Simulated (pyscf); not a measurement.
PySCF, gas phase, ωB97X-D3(BJ)/def2-SVP geometries. Correlated levels are frozen-core, on RHF or UHF. ΔMP2 is the change of the MP2 total energy from the triple- to the quadruple-zeta basis.

**Question.** How much does it cost (ΔH, 298 K, CCSD(T)/def2-TZVPP + ΔMP2(QZVPP)) to split :HC–C(=CH₂)–F [singlet] at its C–F bond into •HC=C=CH₂ + F•?

**Answer.** C–F to •HC=C=CH₂ + F•: 193.6 kJ/mol. •HC=C=CH₂ is the propargyl radical, also drawn HC≡C–CH₂•: its spin is shared between the two end carbons, not held at the middle carbon that lost the fluorine. :HC–C(=CH₂)–F [singlet] lies 217.1 kJ/mol over its isomer H₂C=C=CH–F (electronic energy, ωB97M-D3(BJ)/def2-TZVP). A restricted singlet here is unstable towards spin polarisation, as is usual where a triplet lies low; its energy is less safe. The CCSD(T) − MP2 part came from the unnamed code, without density fitting, on the same reference. A UHF reference is spin-contaminated (<S²> up to 0.98), which harms MP2 most. Left out: the spin-orbit lowering of F.
